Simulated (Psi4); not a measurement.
**Si2H5 (SMILES [SiH2][SiH3]) at UHF/def2-SVPD**

What is the energy change on altering one bond length of Si2H5 at UHF/def2-SVPD? 

The calculation is run with Psi4 1.11.

1 further run of the same task is left out (set aside as unsound or not needed).

### 1 The system as given

The species is Si2H5 (7 atoms), meant as a doublet with charge 0. SMILES: `[SiH2][SiH3]`. The coordinates come from a PBE0-D4/def2-TZVP relaxation.

Bond lengths: Si1–Si2 2.324 Å, Si1–H3 1.489 Å, Si1–H4 1.488 Å, Si2–H5 1.487 Å, Si2–H6 1.490 Å, Si2–H7 1.487 Å. Angles: Si1–Si2–H5 109.0°, Si1–Si2–H6 112.7°, Si1–Si2–H7 109.0°, Si2–Si1–H3 114.5°, Si2–Si1–H4 114.5°, H5–Si2–H6 108.5°, H5–Si2–H7 109.1°, H6–Si2–H7 108.5°, H3–Si1–H4 109.9°.

### 2 A single-point energy at UHF/def2-SVPD

Input file input.dat:

```
memory 1.6 GB

molecule molecule1 {
  0 2
  Si    -0.209600    -1.361200    -0.191100
  Si     0.357900     0.889200    -0.062000
  H     -0.002600    -2.123900     1.070300
  H     -1.573600    -1.624600    -0.725600
  H      0.210000     1.502800    -1.408000
  H     -0.495800     1.643100     0.898600
  H      1.774900     1.006800     0.372200
  units angstrom
  symmetry c1
}

set {
  basis def2-SVPD
  reference uhf
  puream true
  e_convergence 1e-09
  d_convergence 1e-08
  scf_type pk
  maxiter 200
}

energy('hf')
```

On the command line:

```console
$ psi4 input.dat output.dat -n 1
```

output.dat, shortened:

```text
[...]
  Running in c1 symmetry.
[...]
  Nuclear repulsion =   82.797384022765954
[...]
  Multiplicity = 2
[...]
  Nalpha       = 17
  Nbeta        = 16
[...]
    Number of basis functions: 88
[...]
   @UHF iter   1:  -580.50621782149597   -6.54557e-01   1.71036e-03 DIIS/ADIIS
[...]
   @UHF iter  12:  -580.54829605222767   -1.48930e-11   7.99017e-09 DIIS
[...]
   @S^2 Observed:                7.583932509E-01
[...]
    Orbital Energies [Eh]
    ---------------------
    Alpha Occupied:
       1A    -68.761804     2A    -68.760902     3A     -6.134212
       4A     -6.130730     5A     -4.250822     6A     -4.241389
       7A     -4.241099     8A     -4.240890     9A     -4.240807
      10A     -4.240481    11A     -0.759471    12A     -0.672748
      13A     -0.503205    14A     -0.492981    15A     -0.474981
      16A     -0.425073    17A     -0.323119
    Alpha Virtual:
      18A      0.084984    19A      0.091346    20A      0.122594
      21A      0.133595    22A      0.134916    23A      0.138415
      24A      0.163653    25A      0.174142    26A      0.205797
[...]
  @UHF Final Energy:  -580.54829605222767
   => Energetics <=
    Nuclear Repulsion Energy =             82.7973840227659537
    One-Electron Energy =                -969.3429252532677083
    Two-Electron Energy =                 305.9972451782741132
    Total Energy =                       -580.5482960522276699
  UHF NO Occupations:
  HONO-2 :   15  A 1.9995649
  HONO-1 :   16  A 1.9967386
[...]
 Multipole Moments:
 ------------------------------------------------------------------------------------
     Multipole            Electronic (a.u.)      Nuclear  (a.u.)        Total (a.u.)
 ------------------------------------------------------------------------------------
 L = 1.  Multiply by 2.5417464519 to convert [e a0] to [Debye]
 Dipole X            :          0.3827089           -0.3934292           -0.0107202
 Dipole Y            :         -1.3355716            1.3612984            0.0257268
 Dipole Z            :         -0.7053395            0.7220243            0.0166849
 Magnitude           :                                                    0.0324835
[...]
```

It took 2.6 s on 1 thread of Intel Xeon 6975P-C (Granite Rapids), shared host; peak memory 0.3 GiB.

### 3 The distorted shape

Input file h5si2.in:

```
memory 1600 mb

molecule molecule1 {
  0 2
  Si    -0.634702    -1.396480    -0.321361
  Si    -0.067202     0.853920    -0.192261
  H     -0.427702    -2.159180     0.940039
  H     -1.998702    -1.659880    -0.855861
  H     -0.215102     1.467520    -1.538261
  H     -0.920902     1.607820     0.768339
  H      1.774900     1.006800     0.372200
  symmetry c1
  no_reorient
  no_com
}

set {
  reference     uhf
  puream        true
  e_convergence 1e-09
  d_convergence 1e-08
  scf_type      pk
  maxiter       200
}

e_tot, wfn = energy('hf/def2-SVPD', return_wfn=True)
oeprop(wfn, 'LOWDIN_CHARGES', 'MULLIKEN_CHARGES', 'WIBERG_LOWDIN_INDICES')
```

On the command line:

```console
$ psi4 -i h5si2.in -o h5si2.out -n 1
```

h5si2.out, shortened:

```text
[...]
  Running in c1 symmetry.
[...]
  Nuclear repulsion =   81.344598603139460
[...]
  Multiplicity = 2
[...]
  Nalpha       = 17
  Nbeta        = 16
[...]
    Number of basis functions: 88
[...]
   @UHF iter   1:  -580.46500095915860   -7.55454e-01   1.67691e-03 ADIIS/DIIS
[...]
   @UHF iter  15:  -580.50803608931562   -3.75167e-12   3.78392e-09 DIIS
[...]
   @S^2 Observed:                7.586624420E-01
[...]
  @UHF Final Energy:  -580.50803608931562
   => Energetics <=
    Nuclear Repulsion Energy =             81.3445986031394597
    One-Electron Energy =                -966.1260054285046408
    Two-Electron Energy =                 304.2733707360495146
    Total Energy =                       -580.5080360893156239
  UHF NO Occupations:
  HONO-2 :   15  A 1.9995317
  HONO-1 :   16  A 1.9966965
[...]
 Multipole Moments:
 ------------------------------------------------------------------------------------
     Multipole            Electronic (a.u.)      Nuclear  (a.u.)        Total (a.u.)
 ------------------------------------------------------------------------------------
 L = 1.  Multiply by 2.5417464519 to convert [e a0] to [Debye]
 Dipole X            :         21.6325537          -21.9475891           -0.3150354
 Dipole Y            :         13.8038327          -13.8569081           -0.0530754
 Dipole Z            :         14.1060077          -14.1809811           -0.0749734
 Magnitude           :                                                    0.3281544
[...]
  Mulliken Charges: (a.u.)
   Center  Symbol    Alpha    Beta     Spin     Total
       1    SI     7.56229  6.38263  1.17967  0.05508
       2    SI     6.90776  6.94552 -0.03776  0.14672
       3     H     0.47425  0.54870 -0.07445 -0.02295
       4     H     0.47213  0.54637 -0.07425 -0.01850
       5     H     0.51371  0.51965 -0.00593 -0.03336
       6     H     0.53108  0.50193  0.02915 -0.03301
       7     H     0.53878  0.55520 -0.01642 -0.09398
   Total alpha = 17.00000, Total beta = 16.00000, Total charge = -0.00000
  Lowdin Charges: (a.u.)
[...]
```

Wall time 2.9 s (1 thread of Intel Xeon 6975P-C (Granite Rapids), shared host); peak memory 0.3 GiB.

### 4 What came out

At UHF/def2-SVPD:

| quantity | value |
| --- | --- |
| first shape: total energy | -580.54830 Eh |
| first shape: dipole moment | 0.08 D |
| first shape: HOMO energy (highest over α and β) | -8.79 eV |
| first shape: LUMO energy (lowest over α and β) | 0.98 eV |
| first shape: ⟨S²⟩ | 0.758 |
| distorted shape: total energy | -580.50804 Eh |
| distorted shape: dipole moment | 0.83 D |
| distorted shape: HOMO energy (highest over α and β) | -8.93 eV |
| distorted shape: LUMO energy (lowest over α and β) | 0.87 eV |
| distorted shape: ⟨S²⟩ | 0.759 |
| energy change with the Si2–H7 bond stretched from 1.487 to 1.933 Å | 1.096 eV |

What this shows: With the Si2–H7 bond stretched from 1.487 to 1.933 Å the energy rises by 1.10 eV (106 kJ/mol). The first shape isn't relaxed at this level, so the change isn't measured from a minimum. Mulliken charges (distorted shape) run from -0.09 on H7 to +0.15 on Si2; in a basis this large or diffuse they mean little.
